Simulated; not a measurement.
# AlH6NSi: rigid scan of one bond length

How does the energy of AlH6NSi change as one bond is stretched? Wanted for AlH6NSi: a rigid scan of one bond length. SMILES: [AlH2][NH][SiH3].

All numbers are computed with an electronic-structure code through its Python package. Level of theory: Hartree-Fock/6-31G*.

## Step 1: Starting point

Bond lengths: Al1–N2 1.887 Å, N2–Si3 1.778 Å, Al1–H4 1.553 Å, Al1–H5 1.652 Å, N2–H6 1.056 Å, Si3–H7 1.502 Å, Si3–H8 1.402 Å, Si3–H9 1.535 Å. Angles: Al1–N2–Si3 105.6°, Al1–N2–H6 106.2°, Si3–N2–H6 108.7°, N2–Al1–H4 122.8°, N2–Al1–H5 119.1°, H4–Al1–H5 118.1°, N2–Si3–H7 109.7°, N2–Si3–H8 111.7°, N2–Si3–H9 108.1°, H7–Si3–H8 110.8°, H7–Si3–H9 106.9°, H8–Si3–H9 109.5°.

The script holds or builds the structure itself.

## Step 2: The script

alh6nsi.py reads:

```python
"""Stretching a bond of AlH6NSi, the rest held rigid."""

import dft as az
from ase import Atoms
import numpy as np


def main() -> None:
    atoms = Atoms(["Al", "N", "Si", "H", "H", "H", "H", "H", "H"], positions=[
        (-0.5599, 0.7711, -1.3161),
        (-0.0152, 0.8632, 0.4879),
        (0.2437, -0.8205, 0.9966),
        (-0.7512, -0.573, -2.0707),
        (-0.887, 2.172, -2.1282),
        (0.9147, 1.3641, 0.49),
        (1.3085, -1.4494, 0.1438),
        (-0.942, -1.5667, 0.9431),
        (0.7768, -0.8071, 2.4365),
    ])
    molecule = az.Crystal.molecule_from_ase(atoms)

    symbols = [site.symbol for site in molecule.cartesian_sites]
    start = np.array([site.position_ang for site in molecule.cartesian_sites])
    axis = (start[6] - start[2]) / np.linalg.norm(start[6] - start[2])
    moving = [6]
    lengths, energies = [1.28, 1.38, 1.5, 1.65, 1.88, 2.25, 2.7, 3.3], []
    for length in lengths:
        xyz = start.copy()
        xyz[moving] += (length - np.linalg.norm(start[6] - start[2])) * axis
        point = az.Crystal.molecule()
        for symbol, place in zip(symbols, xyz):
            point = point.atom(symbol, place.tolist())
        calc = point.calculation()
        calc = calc.basis(gaussian="6-31G*")
        calc = calc.functional("hf")
        calc = calc.spin("collinear")
        summary = calc.run().report
        energies.append(summary["free_energy_ev"])
        print(f"r = {length:6.3f} A  E = {energies[-1]:.5f} eV  <S^2> = {abs(summary['mean_field']['state']['spin_squared']):.3f}")

    print("energy above the lowest point (eV):", [round(e - min(energies), 3) for e in energies])


if __name__ == "__main__":
    main()
```

## Step 3: The calls as engine input

The engine receives this input (first run):

```yaml
crystal:
  periodic: [false, false, false]
  atoms:
    - { symbol: Al, position_ang: [-0.5599, 0.7711, -1.3161] }
    - { symbol: "N", position_ang: [-0.0152, 0.8632, 0.4879] }
    - { symbol: Si, position_ang: [0.2437, -0.8205, 0.9966] }
    - { symbol: H, position_ang: [-0.7512, -0.573, -2.0707] }
    - { symbol: H, position_ang: [-0.887, 2.172, -2.1282] }
    - { symbol: H, position_ang: [0.9147, 1.3641, 0.49] }
    - { symbol: H, position_ang: [1.151003202185783, -1.356378084010743, 0.2699394338617244] }
    - { symbol: H, position_ang: [-0.942, -1.5667, 0.9431] }
    - { symbol: H, position_ang: [0.7768, -0.8071, 2.4365] }
basis:
  gaussian:
    orbitals: "6-31G*"
hamiltonian:
  xc: hf
magnetization:
  spin_polarized: true
```

## Step 4: Running it

Command:

```
$ python alh6nsi.py
```

Standard output:

```text
r =  1.280 A  E = -16020.60068 eV  <S^2> = 0.000
r =  1.380 A  E = -16021.02898 eV  <S^2> = 0.000
r =  1.500 A  E = -16021.14753 eV  <S^2> = 0.000
r =  1.650 A  E = -16020.93666 eV  <S^2> = 0.000
r =  1.880 A  E = -16020.25497 eV  <S^2> = 0.000
r =  2.250 A  E = -16018.96606 eV  <S^2> = 0.130
r =  2.700 A  E = -16018.19123 eV  <S^2> = 0.725
r =  3.300 A  E = -16017.93422 eV  <S^2> = 0.946
energy above the lowest point (eV): [0.547, 0.119, 0.0, 0.211, 0.893, 2.181, 2.956, 3.213]
```

It took 5 s on 1 thread of Intel Xeon Platinum 8559C (Emerald Rapids), shared host; peak memory 0.21 GiB.

## Step 5: Inputs of later runs

The engine's inputs for some of the other runs:

Run 4, against run 1:

```diff
@@ -10 +10 @@
-    - { symbol: H, position_ang: [1.151003202185783, -1.356378084010743, 0.2699394338617244] }
+    - { symbol: H, position_ang: [1.4132705340676108, -1.5112803426700983, 0.059889113962379226] }
```

Run 6, against run 1:

```diff
@@ -10 +10 @@
-    - { symbol: H, position_ang: [1.151003202185783, -1.356378084010743, 0.2699394338617244] }
+    - { symbol: H, position_ang: [1.8385689100921967, -1.762473194550134, -0.28073302641493747] }
```

Run 8, against run 1:

```diff
@@ -10 +10 @@
-    - { symbol: H, position_ang: [1.151003202185783, -1.356378084010743, 0.2699394338617244] }
+    - { symbol: H, position_ang: [2.582841068135222, -2.2020606853401965, -0.8768217720752415] }
```

## Step 6: The engine's runs

One row for each of the 8 runs:

| run | distance (Å) | energy from run 3 (eV) | <S²> | SCF cycles | CPU time (s) |
| --- | --- | --- | --- | --- | --- |
| 1 | 1.28 | 0.5469 | 0.00 | 11 | 0.4 |
| 2 | 1.38 | 0.1186 | 0.00 | 11 | 0.39 |
| 3 | 1.50 | 0.0000 | 0.00 | 11 | 0.39 |
| 4 | 1.65 | 0.2109 | 0.00 | 11 | 0.39 |
| 5 | 1.88 | 0.8926 | 0.00 | 11 | 0.4 |
| 6 | 2.25 | 2.1815 | 0.13 | 66 | 0.96 |
| 7 | 2.70 | 2.9563 | 0.72 | 36 | 0.76 |
| 8 | 3.30 | 3.2133 | 0.95 | 37 | 0.8 |

## Step 7: What came out

| quantity | value |
| --- | --- |
| runs compared | 8 |
| range of energy | 3.213 eV |
| lowest point, distance (Å) | 1.50 |

**Reading.** The lowest point, at 1.50, lies inside the range. The ends stand 0.547 and 3.21 eV above it. Reading the output:
- The rest of the molecule is held rigid at a force-field or estimated start geometry, and the basis set is modest; single-reference methods fail as a bond breaks.
